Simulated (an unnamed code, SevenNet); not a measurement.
For cubic perovskite KNbO3 (cubic high-temperature phase), the machine-learned potential SevenNet-0 (trained on PBE and PBE+U data) gives:

lattice parameter a: 4.058 Å
elastic constant C11: 371 GPa
elastic constant C44: 79.4 GPa
polycrystal shear modulus: 103 GPa

**Question.** What does HSE06 (unnamed code, plane waves, PAW) give for the same quantities?

**Answer.** 
- lattice constant a: 3.981 Å (falls by 1.9 %)
- elastic constant C11: 436 GPa (rises by 18 %)
- elastic constant C44: 106 GPa (goes up by 34 %)
- Voigt–Reuss–Hill shear modulus: 130 GPa (grows by 26 %)

Changes are worked out from the printed values.

Unless a cell is named, each level is at its own relaxed cell (SevenNet-0 13.36, HSE06 12.62 Å³/atom).

Caveats: the relaxation could not lower the start's symmetry, so the cell can be a saddle point above a distorted one (SevenNet-0, HSE06). The unnamed code's density-functional and Hartree–Fock values are scalar-relativistic unless marked +SOC, with PAW data made under PBE.
